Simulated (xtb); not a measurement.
C3H7Cl, charge +2, singlet, geometry from GFN2-xTB of the parent state (a state made from the parent by changing its charge); xtb with GFN0-xTB.

Here is a job for xtb.
```
$ xtb mol.xyz --gfn 0 --chrg 2 --uhf 0 --json

# file mol.xyz
11

C      0.89556841    -0.62693231     0.00894819
C      2.36249557    -0.21115776     0.02829502
C     -0.00837571     0.59425323     0.00182904
H      0.67244806    -1.23599530     0.88678452
H      0.69409767    -1.23025825    -0.87803793
H      3.00106085    -1.09029661     0.03327060
Cl    -1.72614612     0.10884623    -0.02082132
H      2.60373276     0.38459165    -0.84900501
H      2.58209192     0.37885692     0.91510288
H      0.13553048     1.19997169     0.89678449
H      0.15739271     1.20576508    -0.88537060
```

What the program printed (banner, timings and long lists left out):

```
   ID    Z sym.   atoms
    1    6 C      1-3
    2    1 H      4-6, 8-11
    3   17 Cl     7

           -------------------------------------------------
          |                Calculation Setup                |
           -------------------------------------------------

           -------------------------------------------------
          |                 G F N 0 - x T B                 |
           -------------------------------------------------

          ...................................................
          :                      SETUP                      :
          :.................................................:
          :  # basis functions                  36          :
          :  # atomic orbitals                  35          :
          :  # shells                           23          :
          :  # electrons                        24          :
          :  electronic temp.          300.0000000     K    :
          :  accuracy                    1.0000000          :
          :  -> integral cutoff          0.2500000E+02      :
          :  -> integral neglect         0.1000000E-07      :
          ...................................................

         :::::::::::::::::::::::::::::::::::::::::::::::::::::
         ::                     SUMMARY                     ::
         :::::::::::::::::::::::::::::::::::::::::::::::::::::
         :: total energy             -10.665846838450 Eh    ::
         :: gradient norm              0.074017517484 Eh/a0 ::
         :: HOMO-LUMO gap              0.008929711626 eV    ::
         ::.................................................::
         :: H0 energy                -13.835094611611 Eh    ::
         :: repulsion energy           0.164230314549 Eh    ::
         :: electrostat energy         3.006732326501 Eh    ::
         :: -> Gsolv                   0.000000000000 Eh    ::
         ::    -> Gsasa                0.000000000000 Eh    ::
         ::    -> Gshift               0.000000000000 Eh    ::
         :: dispersion energy         -0.001714867888 Eh    ::
         :: short-range corr.          0.000000000000 Eh    ::
         :: add. restraining           0.000000000000 Eh    ::
         :: total charge               2.000000000000 e     ::
         :::::::::::::::::::::::::::::::::::::::::::::::::::::

           -------------------------------------------------
          |                Property Printout                |
           -------------------------------------------------

    * Orbital Energies and Occupations

         #    Occupation            Energy/Eh            Energy/eV
      -------------------------------------------------------------
         1        2.0000           -0.9687095             -26.3599
         2        2.0000           -0.6362984             -17.3146
         3        2.0000           -0.6173662             -16.7994
         4        2.0000           -0.6033409             -16.4177
         5        2.0000           -0.5671753             -15.4336
         6        2.0000           -0.5425667             -14.7640
         7        2.0000           -0.5287818             -14.3889
         8        2.0000           -0.5273574             -14.3501
         9        2.0000           -0.4991580             -13.5828
        10        2.0000           -0.4937345             -13.4352
        11        2.0000           -0.4887422             -13.2994
        12        1.0861           -0.4431564             -12.0589 (HOMO)
        13        0.9139           -0.4428283             -12.0500 (LUMO)
        14                         -0.2251671              -6.1271
        15                         -0.1574909              -4.2855
        16                         -0.1416386              -3.8542
        17                         -0.1222061              -3.3254
        18                         -0.1004926              -2.7345
        19                         -0.0886116              -2.4112
        20                         -0.0807616              -2.1976
        21                         -0.0789166              -2.1474
        22                         -0.0700514              -1.9062
        23                         -0.0629686              -1.7135
       ...                                ...                  ...
        35                          0.3994597              10.8699
      -------------------------------------------------------------
                  HL-Gap            0.0003282 Eh            0.0089 eV
             Fermi-level            0.0000000 Eh            0.0000 eV

     #   Z          covCN         q      C6AA      α(0)
     1   6 C        3.829    -0.189    27.060     7.493
     2   6 C        3.753    -0.460    34.580     8.486
     3   6 C        3.716    -0.009    23.326     6.981
     4   1 H        0.924     0.337     0.609     1.220
     5   1 H        0.924     0.337     0.609     1.220
     6   1 H        0.925     0.412     0.454     1.054
     7  17 Cl       0.917     0.232    90.691    14.558
     8   1 H        0.925     0.379     0.517     1.124
     9   1 H        0.925     0.379     0.517     1.124
    10   1 H        0.925     0.291     0.734     1.340
    11   1 H        0.925     0.291     0.734     1.340

 Mol. C6AA /au·bohr⁶  :        948.484230
 Mol. C8AA /au·bohr⁸  :      27457.361312
 Mol. α(0) /au        :         45.940104

Wiberg/Mayer (AO) data.
largest (>0.10) Wiberg bond orders for each atom

 ---------------------------------------------------------------------------
     #   Z sym  total        # sym  WBO       # sym  WBO       # sym  WBO
 ---------------------------------------------------------------------------
     1   6 C    3.890 --     2 C    1.005     5 H    0.973     4 H    0.973
                             3 C    0.896
     2   6 C    3.961 --     1 C    1.005     9 H    0.981     8 H    0.981
                             6 H    0.972
     3   6 C    3.815 --     7 Cl   1.099    10 H    0.908    11 H    0.908
                             1 C    0.896
     4   1 H    0.981 --     1 C    0.973
     5   1 H    0.981 --     1 C    0.973
     6   1 H    0.977 --     2 C    0.972
     7  17 Cl   1.235 --     3 C    1.099
     8   1 H    0.981 --     2 C    0.981
     9   1 H    0.981 --     2 C    0.981
    10   1 H    0.932 --     3 C    0.908
    11   1 H    0.932 --     3 C    0.908
 ---------------------------------------------------------------------------

Topologies differ in total number of bonds
Writing topology from bond orders to xtbtopo.mol

 dipole moment from electron density (au)
     X       Y       Z
  -4.5207   0.7024  -0.0532  total (Debye):   11.629

           -------------------------------------------------
          | TOTAL ENERGY              -10.665846838450 Eh   |
          | GRADIENT NORM               0.074017517484 Eh/α |
          | HOMO-LUMO GAP               0.008929711626 eV   |
           -------------------------------------------------

normal termination of xtb
```
